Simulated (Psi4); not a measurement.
# SiNH4O (SMILES N[SiH]O): UB3LYP/6-31G(d) (Cartesian functions)

What is the vertical ionisation energy of SiNH4O at UB3LYP/6-31G* (Cartesian functions)? 

Program for the calculation: Psi4 1.11.

6 further runs of the same task are left out: 4 that didn't finish, 2 set aside as unsound or not needed. Runs told in other sessions of the task aren't counted.

### Step 1. The system as given

SiNH4O: 7 atoms, total charge 0, spin state doublet. SMILES: `N[SiH]O`. Geometry: relaxed at PBE0-D4/def2-TZVP. This is one conformer, not always the lowest.

Bond lengths: N1–Si2 1.723 Å, Si2–O3 1.649 Å, N1–H4 1.008 Å, N1–H5 1.009 Å, Si2–H6 1.500 Å, O3–H7 0.961 Å. Angles: N1–Si2–O3 109.4°, N1–Si2–H6 104.3°, O3–Si2–H6 112.7°, Si2–N1–H4 120.5°, Si2–N1–H5 118.7°, Si2–O3–H7 115.8°, H4–N1–H5 110.8°.

### Step 2. The energy at UB3LYP/6-31G(d) (Cartesian functions)

calc.inp

```
memory 2200 mb

molecule {
  0 2
  N
  Si 1 1.722728
  O 2 1.649459 1 109.41018
  H 1 1.008413 2 120.53013 3 -64.39333
  H 1 1.008827 4 110.77865 2 145.09283
  H 2 1.500098 3 112.71261 1 115.50188
  H 3 0.961323 2 115.83471 6 79.12854
  symmetry c1
  no_reorient
  no_com
}

set {
  basis                6-31G*
  reference            uks
  puream               false
  e_convergence        1e-09
  d_convergence        1e-08
  scf_type             pk
  dft_radial_points    99
  dft_spherical_points 590
  maxiter              100
}

E, wfn = energy('b3lyp', return_wfn=True)
oeprop(wfn, 'MULLIKEN_CHARGES', 'WIBERG_LOWDIN_INDICES', 'QUADRUPOLE', title='B3LYP')
```

Started as:

```bash
$ psi4 -i calc.inp -o calc.out -n 1
```

calc.out:

```text
[...]
  Running in c1 symmetry.
[...]
  Nuclear repulsion =  111.033663723902194
[...]
  Multiplicity = 2
[...]
  Nalpha       = 17
  Nbeta        = 16
[...]
    Number of basis functions: 57
[...]
   @UKS iter   1:  -421.50555422452851   -1.32763e-01   1.67861e-02 DIIS/ADIIS
[...]
   @UKS iter  13:  -421.87675352110546   -3.97904e-13   3.26074e-09 DIIS
[...]
   @S^2 Observed:                7.515846228E-01
[...]
  @UKS Final Energy:  -421.87675352110546
   => Energetics <=
    Nuclear Repulsion Energy =            111.0336637239021940
    One-Electron Energy =                -802.6307135385973197
    Two-Electron Energy =                 300.3849931503891071
    DFT Exchange-Correlation Energy =     -30.6646968567995017
    Empirical Dispersion Energy =           0.0000000000000000
    VV10 Nonlocal Energy =                  0.0000000000000000
    Total Energy =                       -421.8767535211054565
  UHF NO Occupations:
  HONO-2 :   15  A 1.9998514
  HONO-1 :   16  A 1.9994544
[...]
 Multipole Moments:
 ------------------------------------------------------------------------------------
     Multipole            Electronic (a.u.)      Nuclear  (a.u.)        Total (a.u.)
 ------------------------------------------------------------------------------------
 L = 1.  Multiply by 2.5417464519 to convert [e a0] to [Debye]
 Dipole X            :          1.0985178           -1.2071784           -0.1086606
 Dipole Y            :         -0.5350041            0.6099995            0.0749954
 Dipole Z            :          1.5925244           -2.5995815           -1.0070571
 Magnitude           :                                                    1.0156748
 L = 2.  Multiply by 1.3450342976 to convert [e a0^2] to [Debye ang]
 Quadrupole XX       :        -28.2675272            9.1091394          -19.1583878
 Quadrupole XY       :          4.1639880           -3.5267906            0.6371974
[...]
  Mulliken Charges: (a.u.)
   Center  Symbol    Alpha    Beta     Spin     Total
       1     N     3.98623  3.86293  0.12330 -0.84917
       2    SI     7.09048  6.33562  0.75486  0.57390
       3     O     4.34812  4.33779  0.01033 -0.68590
       4     H     0.33159  0.33729 -0.00571  0.33112
       5     H     0.33331  0.33687 -0.00355  0.32982
       6     H     0.60035  0.50691  0.09343 -0.10726
       7     H     0.30992  0.28258  0.02734  0.40750
   Total alpha = 17.00000, Total beta = 16.00000, Total charge =  0.00000
  Wiberg Bond Indices using Orthogonal Lowdin Orbitals:
[...]
```

Run time: 11 s. Hardware: 1 thread of Intel Xeon 6975P-C (Granite Rapids), shared host; peak memory 0.83 GiB.

### Step 3. The singlet cation: energy and gradient at B3LYP/6-31G(d) (Cartesian functions)

job.py

```python
import psi4

psi4.set_memory('2200 MB')
psi4.set_num_threads(1)
psi4.set_output_file('run.log', False)

m = psi4.geometry("""
1 1
N
Si 1 1.722728
O 2 1.649459 1 109.41018
H 1 1.008413 2 120.53013 3 -64.39333
H 1 1.008827 4 110.77865 2 145.09283
H 2 1.500098 3 112.71261 1 115.50188
H 3 0.961323 2 115.83471 6 79.12854
symmetry c1
""")

psi4.set_options({
    'puream': False,
    'e_convergence': 1e-09,
    'd_convergence': 1e-08,
    'scf_type': 'pk',
    'dft_radial_points': 99,
    'dft_spherical_points': 590,
})

E, wfn = psi4.gradient('b3lyp/6-31G*', molecule=m, return_wfn=True)
psi4.oeprop(wfn, 'WIBERG_LOWDIN_INDICES', 'DIPOLE', 'MAYER_INDICES')
print('gradient / Eh bohr^-1')
print(E.np.round(6))
print(f'energy = {wfn.energy():.10f} Eh')
for k, v in sorted(psi4.core.scalar_variables().items()):
    print(f'{k:45s} {v:18.10f}')
```

Started as:

```bash
$ python job.py
```

run.log:

```text
[...]
  Running in c1 symmetry.
[...]
  Nuclear repulsion =  111.033663723902166
[...]
  Multiplicity = 1
[...]
  Nalpha       = 16
  Nbeta        = 16
[...]
    Number of basis functions: 57
[...]
   @RKS iter   1:  -421.25019524752724    1.22596e-01   1.59778e-02 ADIIS/DIIS
[...]
   @RKS iter  12:  -421.59867992801708   -6.65068e-12   6.18154e-09 DIIS
[...]
    Orbital Energies [Eh]
    ---------------------
    Doubly Occupied:
       1A    -66.459832     2A    -19.388093     3A    -14.595822
       4A     -5.600092     5A     -3.962653     6A     -3.957321
       7A     -3.956081     8A     -1.234731     9A     -1.109071
      10A     -0.799614    11A     -0.747594    12A     -0.724098
      13A     -0.635828    14A     -0.592197    15A     -0.556140
      16A     -0.533695
[...]
  @RKS Final Energy:  -421.59867992801708
   => Energetics <=
    Nuclear Repulsion Energy =            111.0336637239021655
    One-Electron Energy =                -793.8323569298670463
    Two-Electron Energy =                 291.5851913666105020
    DFT Exchange-Correlation Energy =     -30.3851780886626628
    Empirical Dispersion Energy =           0.0000000000000000
    VV10 Nonlocal Energy =                  0.0000000000000000
    Total Energy =                       -421.5986799280170771
[...]
  -Total Gradient:
     Atom            X                  Y                   Z
    ------   -----------------  -----------------  -----------------
       1       -0.017294569172    -0.009841869416    -0.033409942776
       2        0.054660357350     0.047498288965     0.036035926817
       3       -0.019659413146    -0.039395822837    -0.015676434106
       4       -0.003855415306     0.010415643850     0.010510342233
       5        0.001991399600    -0.011372016401     0.005571851695
       6       -0.017329452219    -0.008357340867    -0.012656747099
       7        0.001489934555     0.011065205159     0.009615506007
[...]
 Multipole Moments:
 ------------------------------------------------------------------------------------
     Multipole            Electronic (a.u.)      Nuclear  (a.u.)        Total (a.u.)
 ------------------------------------------------------------------------------------
 L = 1.  Multiply by 2.5417464519 to convert [e a0] to [Debye]
 Dipole X            :          1.2874503           -1.2071784            0.0802720
 Dipole Y            :          0.2924501            0.6099995            0.9024496
 Dipole Z            :          1.8063593           -2.5995815           -0.7932221
 Magnitude           :                                                    1.2041845
[...]
```

The script printed:

```text
gradient / Eh bohr^-1
[[-0.017295 -0.009842 -0.03341 ]
 [ 0.05466   0.047498  0.036036]
 [-0.019659 -0.039396 -0.015676]
 [-0.003855  0.010416  0.01051 ]
 [ 0.001991 -0.011372  0.005572]
 [-0.017329 -0.008357 -0.012657]
 [ 0.00149   0.011065  0.009616]]
energy = -421.5986799280 Eh
CURRENT ENERGY                                   -421.5986799280
CURRENT REFERENCE ENERGY                         -421.5986799280
DD SOLVATION ENERGY                                 0.0000000000
DFT FUNCTIONAL TOTAL ENERGY                      -421.5986799280
DFT TOTAL ENERGY                                 -421.5986799280
DFT VV10 ENERGY                                     0.0000000000
DFT XC ENERGY                                     -30.3851780887
GRID ELECTRONS ALPHA                               15.9999998875
GRID ELECTRONS BETA                                15.9999998875
GRID ELECTRONS TOTAL                               31.9999997750
NUCLEAR REPULSION ENERGY                          111.0336637239
ONE-ELECTRON ENERGY                              -793.8323569299
PCM POLARIZATION ENERGY                             0.0000000000
PE ENERGY                                           0.0000000000
SCF ITERATION ENERGY                             -421.5986799280
SCF ITERATIONS                                     12.0000000000
SCF TOTAL ENERGY                                 -421.5986799280
TWO-ELECTRON ENERGY                               291.5851913666
XC GRID RADIAL POINTS                              99.0000000000
XC GRID SPHERICAL POINTS                          590.0000000000
XC GRID TOTAL POINTS                           390805.0000000000
```

Run time: 8.7 s. Hardware: 1 thread of Intel Xeon 6975P-C (Granite Rapids), shared host; peak memory 0.83 GiB.

### Step 4. What came out

Level: UB3LYP/6-31G* (Cartesian functions).

| quantity | value |
| --- | --- |
| doublet SiNH4O: total energy | -421.87675 Eh |
| doublet SiNH4O: dipole moment | 2.58 D |
| doublet SiNH4O: HOMO energy (highest over α and β) | -4.90 eV |
| doublet SiNH4O: LUMO energy (lowest over α and β) | -1.84 eV |
| doublet SiNH4O: ⟨S²⟩ | 0.752 |
| singlet cation: total energy | -421.59868 Eh |
| singlet cation: HOMO energy | -14.52 eV |
| singlet cation: LUMO energy | -10.11 eV |
| singlet cation: HOMO–LUMO gap | 4.41 eV |
| singlet cation: largest force on an atom | 4.159 eV/Å |
| vertical ionisation energy (to the singlet cation) | 7.567 eV |

What this shows: The vertical ionisation energy comes to 7.57 eV (174 kcal/mol).
